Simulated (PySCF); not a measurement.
Identify the unknown among the candidates.

All candidates are C5H6.

* 13C NMR: chemical shifts (computed TMS as zero) by class: 152.2 (1 C), 116.6 (1 C), 92.6 (1 C), 82.3 (1 C), 19.0 (1 C) ppm [GIAO PBE0/pcSseg-1]
* Couplings: largest of the computed one-bond spin–spin couplings (means over like bonds): 13C–1H +274.0, 13C–13C +199.6, 13C–1H +173.4, 13C–1H +163.7, 13C–1H +134.2 (×3), 13C–13C +97.8, 13C–13C +78.9, 13C–13C +46.8 Hz [B3LYP/pcJ-1, spin–dipole term left out]
* Triplet: lowest triplet excitation (Tamm–Dancoff): 3.34 eV [TDA PBE0/def2-SVPD]
* Polarisability: 62.9 au [PBE0/def2-SVPD]
* Rotational structure: rotational constants A, B, C: 11.982, 3.327, 2.647 GHz [PBE0-D3(BJ)/def2-SVP]
* UV, first state: lowest singlet excitation: 5.41 eV (229 nm, f = 0.000) [TDDFT PBE0/def2-SVPD]
* Valence photoelectron: vertical ionisation energy: 8.88 eV [ΔSCF PBE0/def2-SVPD]
* 1H NMR: chemical shifts (computed TMS as zero) by class: 6.14 (1 H), 5.57 (1 H), 3.30 (1 H), 2.05 (3 H) ppm [GIAO PBE0/pcSseg-1]
* UV, strongest line: among the 10 lowest singlet transitions: S6 at 7.39 eV (168 nm, f = 0.309) [TDDFT PBE0/def2-SVPD]

Gas-phase values; electronic properties from PySCF, density fitting. Levels stand in brackets. Isolated species at its PBE0-D3(BJ)/def2-SVP geometry, gas phase. NMR classes are plain means over equivalent atoms (diastereotopic ones count apart unless rotation or inversion swaps them), as if these changed places fast.

Task: Which candidate is it?
A. `CC=C1C=C1`
B. `C#C/C=C/C`
C. `C1=C[C@H]2C[C@@H]12`
D. `C=C=C=CC`
E. `C#C/C=C\C`

Result: E. It is `C#C/C=C\C`. Numbering: `[CH:1]#[C:2]/[CH:3]=[CH:4]\[CH3:5]`. Its formula, C5H6, gives 3 degrees of unsaturation: 0 rings and 3 π bonds in the structure found. 5 carbons fall into 5 classes; from least to most shielded: alkene CH carbon [C4] (152.2 ppm), alkene CH carbon [C3] (116.6 ppm), terminal alkyne carbon [C1] (92.6 ppm), alkyne carbon [C2] (82.3 ppm), allylic carbon [C5] (19.0 ppm). Hydrogen classes from least to most shielded: 1 H on an alkene CH carbon, C4 (6.14 ppm), 1 H on an alkene CH carbon, C3 (5.57 ppm), 1 H on a terminal alkyne carbon, C1 (3.30 ppm), 3 H on an allylic carbon, C5 (2.05 ppm, a mean of values up to 0.9 ppm apart in this geometry). The couplings run between: +274.0 Hz, terminal alkyne carbon [C1] and its hydrogen; +199.6 Hz, terminal alkyne carbon [C1] and alkyne carbon [C2]; +173.4 Hz, alkene CH carbon [C3] and its hydrogen; +163.7 Hz, alkene CH carbon [C4] and its hydrogen; +134.2 Hz, allylic carbon [C5] and its hydrogen (with 2 like pairs); +97.8 Hz, alkyne carbon [C2] and alkene CH carbon [C3]; +78.9 Hz, alkene CH carbon [C3] and alkene CH carbon [C4]; +46.8 Hz, alkene CH carbon [C4] and allylic carbon [C5]. S1 is mainly HOMO−1→LUMO (weight 0.97); the largest Löwdin shares of the orbital it empties are 0.42 on the terminal alkyne carbon, 0.40 on the alkyne carbon, 0.07 on an alkene CH carbon and 0.04 on the alkyne hydrogen, of the orbital it fills 0.29 on an alkene CH carbon, 0.20 on an alkene CH carbon, 0.17 on the terminal alkyne carbon and 0.14 on the alkyne carbon. The first electron is taken from the HOMO, whose largest Löwdin shares are 0.25 on the terminal alkyne carbon, 0.23 on an alkene CH carbon, 0.20 on an alkene CH carbon and 0.19 on the alkyne carbon. The optimised geometry has point group Cs and is an asymmetric top.

The others, at the same levels:
- `C=C=C=CC` fails: its computed 13C shifts are 186.0 (1 C), 178.7 (1 C), 117.3 (1 C), 97.3 (1 C), 22.8 (1 C) ppm, 1H shifts are 5.85 (1 H), 5.38 (2 H), 2.01 (3 H) ppm and lowest singlet excitation is 4.15 eV (299 nm, f = 0.000) (against 5.41 eV).
- `CC=C1C=C1` fails: its computed 13C shifts are 140.9 (1 C), 140.7 (1 C), 117.2 (1 C), 76.0 (1 C), 17.6 (1 C) ppm, 1H shifts are 8.21 (1 H), 8.09 (1 H), 4.15 (1 H), 1.75 (3 H) ppm and lowest singlet excitation is 3.94 eV (314 nm, f = 0.010) (against 5.41 eV).
- `C1=C[C@H]2C[C@@H]12` fails: it has 3 carbon classes against 5; its computed 13C shifts are 156.0 (2 C), 57.6 (1 C), 18.8 (2 C) ppm, 1H shifts are 6.60 (2 H), 2.08 (1 H), 1.95 (2 H), 1.63 (1 H) ppm and rotational constant A is 10.927 GHz (against 11.982 GHz).
- `C#C/C=C/C` fails: its computed 13C shifts are 152.7 (1 C), 117.7 (1 C), 85.9 (1 C), 84.9 (1 C), 22.0 (1 C) ppm, rotational constant A is 38.333 GHz (against 11.982 GHz) and smallest rotational constant is 2.147 GHz (against 2.647 GHz).

Wall times with 11 atoms in the input: PBE0/pcSseg-1 NMR shielding (5 runs), 6.3 to 12 s each; PBE0-D3(BJ)/def2-SVP geometry optimisation (3 runs), 18 to 39 s each; B3LYP/pcJ-1 indirect spin-spin coupling, 23 s; TDDFT PBE0/def2-SVPD (3 runs), 20 to 66 s each. They ran on one thread of Arm Neoverse V1 (where recorded). The times give a sense of scale, and aren't a controlled comparison. Some hosts were shared with other jobs.
